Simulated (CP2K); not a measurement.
# C3H8S (2-propanethiol) at revPBE-D3(BJ)/TZV2P-MOLOPT-PBE-GTH (core potential)

What is the energy change on altering one bond length of C3H8S (2-propanethiol) at revPBE-D3(BJ)/TZV2P-MOLOPT-PBE-GTH (core potential)? 

The calculation is run with CP2K 2026.2.

**1. The system as given**

C3H8S has 12 atoms, charge 0, and is taken as a singlet. SMILES: `CC(C)S`. The shape is that of a PBE0-D4/def2-TZVP optimisation. This is one conformer, not always the lowest.

Bond lengths: C1–C2 1.518 Å, C2–C3 1.518 Å, C2–S4 1.822 Å, C1–H5 1.090 Å, C1–H6 1.094 Å, C1–H7 1.094 Å, C2–H8 1.095 Å, C3–H9 1.095 Å, C3–H10 1.094 Å, C3–H11 1.090 Å, S4–H12 1.344 Å. Some angles: C1–C2–C3 112.3°, C1–C2–S4 111.9°, C3–C2–S4 111.9°, C1–C2–H8 109.0°, C3–C2–H8 109.0°, S4–C2–H8 102.2°, C2–C1–H5 111.4°, C2–C1–H6 110.6°, C2–C1–H7 110.4°, C2–C3–H9 110.4°.

**2. The energy at revPBE-D3(BJ)/TZV2P-MOLOPT-PBE-GTH (core potential)**

Contents of run.inp:

```
&force_eval
  method QS
  &dft
    basis_set_file_name BASIS_MOLOPT_UZH
    potential_file_name POTENTIAL_UZH
    &qs
      method GPW
      eps_default 1.0E-10
    &end
    &mgrid
      cutoff 400
      rel_cutoff 50
      ngrids 4
    &end
    &poisson
      periodic NONE
      poisson_solver MULTIPOLE
    &end
    &scf
      scf_guess ATOMIC
      eps_scf 1.0E-06
      max_scf 150
      added_mos 10
      &diagonalization
        algorithm STANDARD
      &end
      &mixing
        method BROYDEN_MIXING
        alpha 0.2
        nbuffer 8
      &end
    &end
    &xc
      &xc_functional
        &pbe
          parametrization REVPBE
        &end
      &end
      &vdw_potential
        potential_type PAIR_POTENTIAL
        &pair_potential
          type DFTD3(BJ)
          parameter_file_name dftd3.dat
          reference_functional revPBE
          r_cutoff 15
        &end
      &end
    &end
    &print
      &moments
        periodic F
        reference COM
        max_moment 1
      &end
      &mo ON
        energies T
        occupation_numbers T
        ndigits 6
        &each
          qs_scf 0
        &end
        add_last NUMERIC
      &end
      &hirshfeld OFF
      &end
    &end
  &end
  &subsys
    &cell
      abc 10.2 10.7 10.3
      periodic NONE
    &end
    &coord
      C     -0.718200     0.903300    -0.645500
      C      0.229200    -0.261600    -0.424100
      C      0.999400    -0.139100     0.877800
      S     -0.623700    -1.866000    -0.560300
      H     -1.246200     0.810700    -1.595000
      H     -1.464100     0.948900     0.153100
      H     -0.167900     1.849300    -0.642300
      H      0.939900    -0.306500    -1.256300
      H      1.569200     0.795200     0.898300
      H      0.314200    -0.130300     1.730200
      H      1.691000    -0.971700     1.009800
      H     -1.445700    -1.687500     0.488200
    &end
    &topology
      &center_coordinates
      &end
    &end
    &kind C
      basis_set TZV2P-MOLOPT-PBE-GTH-q4
      potential GTH-PBE-q4
    &end
    &kind S
      basis_set TZV2P-MOLOPT-PBE-GTH-q6
      potential GTH-PBE-q6
    &end
    &kind H
      basis_set TZV2P-MOLOPT-PBE-GTH-q1
      potential GTH-PBE-q1
    &end
  &end
&end

&global
  project run
  run_type ENERGY
  print_level MEDIUM
&end
```

Launch:

```
$ OMP_NUM_THREADS=1 cp2k.psmp run.inp > run.out
```

The log of the run:

```text
CP2K| version string:                                       CP2K version 2026.2
[...]
 GLOBAL| Method name                                                        CP2K
[...]
 GLOBAL| Run type                                                         ENERGY
[...]
 DFT| Spin restricted Kohn-Sham (RKS) calculation                            RKS
 DFT| Multiplicity                                                             1
[...]
 DFT| Charge                                                                   0
[...]
 FUNCTIONAL| PBE:
[...]
 QS| Method:                                                                 GPW
[...]
 QS| Density cutoff [a.u.]:                                                200.0
[...]
 QS| Relative density cutoff [a.u.]:                                        25.0
[...]
                             - Atoms:                                         12
[...]
                             - Spherical basis functions:                    228
[...]
 Number of electrons:                                                         26
[...]
     1 NoMix/Diag. 0.20E+00    5.9     0.77181464       -31.5895771634 -3.16E+01
[...]
    29 Broy./Diag. 0.20E+00    7.7     0.00000023       -32.1182497486  4.41E-07
  *** SCF run converged in    29 steps ***
[...]
  Overlap energy of the core charge distribution:               0.00000220685995
  Self energy of the core charge distribution:                -75.41851005629061
  Core Hamiltonian energy:                                     22.05995032312704
  Hartree energy:                                              31.71967767568444
  Exchange-correlation energy:                                -10.45508141687524
  Dispersion energy:                                           -0.02428848105565
  Total energy:                                               -32.11824974855008
[...]
                     Mulliken Population Analysis
 #  Atom  Element  Kind  Atomic population                           Net charge
       1     C        1          3.890324                              0.109676
       2     C        1          3.487909                              0.512091
       3     C        1          3.891076                              0.108924
       4     S        2          6.285422                             -0.285422
       5     H        3          1.033957                             -0.033957
       6     H        3          1.078734                             -0.078734
       7     H        3          1.071340                             -0.071340
       8     H        3          1.124544                             -0.124544
       9     H        3          1.071634                             -0.071634
      10     H        3          1.078354                             -0.078354
      11     H        3          1.033901                             -0.033901
      12     H        3          0.952805                              0.047195
[...]
 ENERGY| Total FORCE_EVAL ( QS ) energy [hartree]            -32.118249748550078
[...]
```

It took 3.7 min on 1 thread of Intel Xeon at 2.50GHz (Skylake/Cascade Lake), shared host; peak memory 1.6 GiB.

**3. The distorted shape**

Contents of molecule.xyz:

```xyz
12

C     -1.073524     0.925748    -0.229430
C     -0.126124    -0.239152    -0.008030
C      0.644076    -0.116652     1.293870
S     -0.979024    -1.843552    -0.144230
H     -1.601524     0.833148    -1.178930
H     -1.819424     0.971348     0.569170
H     -0.523224     1.871748    -0.226230
H      0.939900    -0.306500    -1.256300
H      1.213876     0.817648     1.314370
H     -0.041124    -0.107852     2.146270
H      1.335676    -0.949252     1.425870
H     -1.801024    -1.665052     0.904270
```

Contents of molecule.inp:

```
&GLOBAL
    PROJECT_NAME molecule
    RUN_TYPE ENERGY
    PRINT_LEVEL MEDIUM
&END GLOBAL

&FORCE_EVAL
    METHOD QS
    &DFT
        BASIS_SET_FILE_NAME BASIS_MOLOPT_UZH
        POTENTIAL_FILE_NAME POTENTIAL_UZH
        CHARGE 0
        MULTIPLICITY 1
        &QS
            METHOD GPW
            EPS_DEFAULT 1.0E-10
        &END QS
        &MGRID
            CUTOFF 400
            REL_CUTOFF 50
            NGRIDS 4
        &END MGRID
        &POISSON
            PERIODIC NONE
            POISSON_SOLVER MULTIPOLE
        &END POISSON
        &SCF
            SCF_GUESS ATOMIC
            EPS_SCF 1.0E-06
            MAX_SCF 80
            ADDED_MOS 10
            &DIAGONALIZATION
                ALGORITHM STANDARD
            &END DIAGONALIZATION
            &MIXING
                METHOD PULAY_MIXING
                ALPHA 0.3
                NBUFFER 8
            &END MIXING
        &END SCF
        &XC
            &XC_FUNCTIONAL
                &PBE
                    PARAMETRIZATION REVPBE
                &END PBE
            &END XC_FUNCTIONAL
            &VDW_POTENTIAL
                POTENTIAL_TYPE PAIR_POTENTIAL
                &PAIR_POTENTIAL
                    TYPE DFTD3(BJ)
                    PARAMETER_FILE_NAME dftd3.dat
                    REFERENCE_FUNCTIONAL revPBE
                    R_CUTOFF 15
                &END PAIR_POTENTIAL
            &END VDW_POTENTIAL
        &END XC
        &PRINT
            &MOMENTS
                PERIODIC F
                REFERENCE COM
                MAX_MOMENT 1
            &END MOMENTS
            &MO ON
                ENERGIES T
                OCCUPATION_NUMBERS T
                NDIGITS 6
                &EACH
                    QS_SCF 0
                &END EACH
                ADD_LAST NUMERIC
            &END MO
            &HIRSHFELD OFF
            &END HIRSHFELD
        &END PRINT
    &END DFT
    &SUBSYS
        &CELL
            ABC [angstrom] 10.2 10.7 10.4
            PERIODIC NONE
        &END CELL
        &TOPOLOGY
            COORD_FILE_NAME molecule.xyz
            COORD_FILE_FORMAT XYZ
            &CENTER_COORDINATES
            &END CENTER_COORDINATES
        &END TOPOLOGY
        &KIND C
            BASIS_SET TZV2P-MOLOPT-PBE-GTH-q4
            POTENTIAL GTH-PBE-q4
        &END KIND
        &KIND S
            BASIS_SET TZV2P-MOLOPT-PBE-GTH-q6
            POTENTIAL GTH-PBE-q6
        &END KIND
        &KIND H
            BASIS_SET TZV2P-MOLOPT-PBE-GTH-q1
            POTENTIAL GTH-PBE-q1
        &END KIND
    &END SUBSYS
&END FORCE_EVAL
```

Launch:

```
$ OMP_NUM_THREADS=1 cp2k.psmp molecule.inp > molecule.out
```

The log of the run:

```text
CP2K| version string:                                       CP2K version 2026.2
[...]
 GLOBAL| Method name                                                        CP2K
[...]
 GLOBAL| Run type                                                         ENERGY
[...]
 DFT| Spin restricted Kohn-Sham (RKS) calculation                            RKS
 DFT| Multiplicity                                                             1
[...]
 DFT| Charge                                                                   0
[...]
 FUNCTIONAL| PBE:
[...]
 QS| Method:                                                                 GPW
[...]
 QS| Density cutoff [a.u.]:                                                200.0
[...]
 QS| Relative density cutoff [a.u.]:                                        25.0
[...]
                             - Atoms:                                         12
[...]
                             - Spherical basis functions:                    228
[...]
 Number of electrons:                                                         26
[...]
     1 NoMix/Diag. 0.30E+00    6.4     0.76696540       -31.5079689394 -3.15E+01
[...]
    20 Pulay/Diag. 0.30E+00    7.0     0.00000036       -32.0535912210  3.27E-08
  *** SCF run converged in    20 steps ***
[...]
  Overlap energy of the core charge distribution:               0.00000192806500
  Self energy of the core charge distribution:                -75.41851005629061
  Core Hamiltonian energy:                                     21.73327137231235
  Hartree energy:                                              31.98146486928293
  Exchange-correlation energy:                                -10.32358847902781
  Dispersion energy:                                           -0.02623085531809
  Total energy:                                               -32.05359122097624
[...]
                     Mulliken Population Analysis
 #  Atom  Element  Kind  Atomic population                           Net charge
       1     C        1          3.937123                              0.062877
       2     C        1          3.581677                              0.418323
       3     C        1          3.936945                              0.063055
       4     S        2          6.264127                             -0.264127
       5     H        3          1.016252                             -0.016252
       6     H        3          1.075504                             -0.075504
       7     H        3          1.060399                             -0.060399
       8     H        3          1.016839                             -0.016839
       9     H        3          1.060795                             -0.060795
      10     H        3          1.075433                             -0.075433
      11     H        3          1.016450                             -0.016450
      12     H        3          0.958455                              0.041545
[...]
 ENERGY| Total FORCE_EVAL ( QS ) energy [hartree]            -32.053591220976237
[...]
```

Run time: 2.5 min. Hardware: 1 thread of Intel Xeon at 2.50GHz (Skylake/Cascade Lake), shared host; peak memory 1.5 GiB.

**4. Results**

Level: revPBE-D3(BJ)/TZV2P-MOLOPT-PBE-GTH (core potential).

```
                                                         quantity          value
                                        first shape: total energy   -32.11825 Eh
                                       first shape: dipole moment         1.68 D
                                         first shape: HOMO energy       -5.37 eV
                                         first shape: LUMO energy       -0.15 eV
                                       first shape: HOMO–LUMO gap        5.22 eV
                                   first shape: dispersion energy  -63.77 kJ/mol
                                    distorted shape: total energy   -32.05359 Eh
                                   distorted shape: dipole moment         1.90 D
                                     distorted shape: HOMO energy       -5.46 eV
                                     distorted shape: LUMO energy       -1.31 eV
                                   distorted shape: HOMO–LUMO gap        4.14 eV
                               distorted shape: dispersion energy  -68.87 kJ/mol
energy change with the C2–H8 bond stretched from 1.095 to 1.643 Å       1.759 eV
```

With the C2–H8 bond stretched from 1.095 to 1.643 Å the energy rises by 1.76 eV (170 kJ/mol). The first shape isn't relaxed at this level, so the change isn't measured from a minimum.
